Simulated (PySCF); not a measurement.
**AlH3F− (SMILES [H][Al-]([H])([H])[F]) at CCSD(T)/STO-6G**

Aim: the energy change on altering one bond length of AlH3F− at CCSD(T)/STO-6G, from 2 runs. The job is set up through a Python script.

The calculation is run with PySCF 2.14.0.

15 further runs of the same task are left out: 3 that didn't finish, 12 set aside as unsound or not needed.

## (1) The structure to begin with

AlH3F− has 5 atoms, charge -1, and is taken as a singlet. SMILES: `[H][Al-]([H])([H])[F]`. The shape comes from GFN2-xTB, which is rough for such elements, and wasn't checked as a minimum.

Bond lengths: Al1–F2 1.696 Å, Al1–H3 1.614 Å, Al1–H4 1.615 Å, Al1–H5 1.614 Å. Angles: F2–Al1–H3 108.1°, F2–Al1–H4 108.2°, F2–Al1–H5 108.2°, H3–Al1–H4 110.7°, H3–Al1–H5 110.8°, H4–Al1–H5 110.8°.

## (2) The energy at CCSD(T)/STO-6G

Contents of mol.xyz:

```xyz
5
AlFH3
Al    -0.000570     0.000210    -0.037540
F      0.011440    -0.019350     1.657940
H      1.529880     0.011490    -0.550320
H     -0.774560     1.332620    -0.519830
H     -0.766190    -1.324970    -0.550240
```

Contents of run.py:

```python
from pyscf import gto, scf, cc

system = gto.Mole()
system.atom = 'mol.xyz'
system.charge = -1
system.basis = 'sto-6g'
system.verbose = 3
system.max_memory = 1860
system.build()

myscf = scf.RHF(system)
myscf.conv_tol = 1e-10
myscf.kernel()
if not myscf.converged:
    myscf = myscf.newton().run(myscf.mo_coeff, myscf.mo_occ)

mycc = cc.CCSD(myscf, frozen=6)
mycc.kernel()
e_t = mycc.ccsd_t()
energy = mycc.e_tot + e_t
print('E = %.10f Eh' % energy)
```

Started as:

```console
$ OMP_NUM_THREADS=1 python run.py
```

The program printed:

```text
converged SCF energy = -341.571363305232
E(CCSD) = -341.6327055752758  E_corr = -0.06134227004339494
CCSD(T) correction = -0.00114777510931198
E = -341.6338533504 Eh
```

Run time: 0.91 s. Hardware: 1 thread of Arm Neoverse V1, shared host; peak memory 0.1 GiB.

## (3) The distorted shape

Contents of run.py:

```python
from pyscf import gto, cc

mol = gto.M(
    atom='''
Al  -0.006575   0.009991  -0.885327
F    0.011440  -0.019350   1.657940
H    1.523875   0.021271  -1.398107
H   -0.780565   1.342401  -1.367617
H   -0.772195  -1.315189  -1.398027
''',
    charge=-1,
    basis='sto-6g',
    max_memory=1860,
    verbose=3,
)

calc0 = mol.RHF()
calc0.conv_tol = 1e-10
calc0.kernel()
if not calc0.converged:
    calc0 = calc0.newton().run(calc0.mo_coeff, calc0.mo_occ)

mycc = cc.CCSD(calc0, frozen=6)
mycc.kernel()
e_t = mycc.ccsd_t()
etot = mycc.e_tot + e_t
print('E = %.10f Eh' % etot)
```

Started as:

```console
$ OMP_NUM_THREADS=1 python run.py
```

The program printed:

```text
converged SCF energy = -341.388030906141
E(CCSD) = -341.4771444815069  E_corr = -0.08911357536616005
CCSD(T) correction = -0.00166661209529518
E = -341.4788110936 Eh
```

It took 1.1 s on 1 thread of Arm Neoverse V1, shared host; peak memory 0.12 GiB.

## (4) What came out

Level: CCSD(T)/STO-6G, 6 core orbitals frozen.

```
                                                              quantity          value
                                             first shape: total energy  -341.63385 Eh
                      first shape: HOMO energy (Hartree–Fock orbitals)       -1.14 eV
                      first shape: LUMO energy (Hartree–Fock orbitals)       22.03 eV
    first shape: HOMO–LUMO gap (to an unbound level, set by the basis)       23.17 eV
              first shape: correlation energy (6 core orbitals frozen)      -62.5 mEh
                                           first shape: (T) correction      -1.15 mEh
                                            first shape: T1 diagnostic          0.009
                                         distorted shape: total energy  -341.47881 Eh
                  distorted shape: HOMO energy (Hartree–Fock orbitals)        2.18 eV
                  distorted shape: LUMO energy (Hartree–Fock orbitals)       14.99 eV
distorted shape: HOMO–LUMO gap (to an unbound level, set by the basis)       12.81 eV
          distorted shape: correlation energy (6 core orbitals frozen)      -90.8 mEh
                                       distorted shape: (T) correction      -1.67 mEh
                                        distorted shape: T1 diagnostic          0.040
    energy change with the Al1–F2 bond stretched from 1.696 to 2.544 Å       4.219 eV
```

What this shows: With the Al1–F2 bond stretched from 1.696 to 2.544 Å the energy rises by 4.22 eV (97 kcal/mol). The first shape isn't relaxed at this level, so the change isn't measured from a minimum. The minimal basis adds a large error of its own. The triples (first shape) make up 1.8 % of the correlation energy. The T1 diagnostic (distorted shape) of 0.040 is above the customary mark for such species, so a single reference may not serve. Mulliken charges (distorted shape) of the mean-field density run from -0.60 on F2 to +0.75 on Al1. The triples (distorted shape) make up 1.8 % of the correlation energy. The HOMO (distorted shape) lies at positive energy, 2.18 eV: the electron is unbound at this level or held by a compact basis; values depend on the basis.
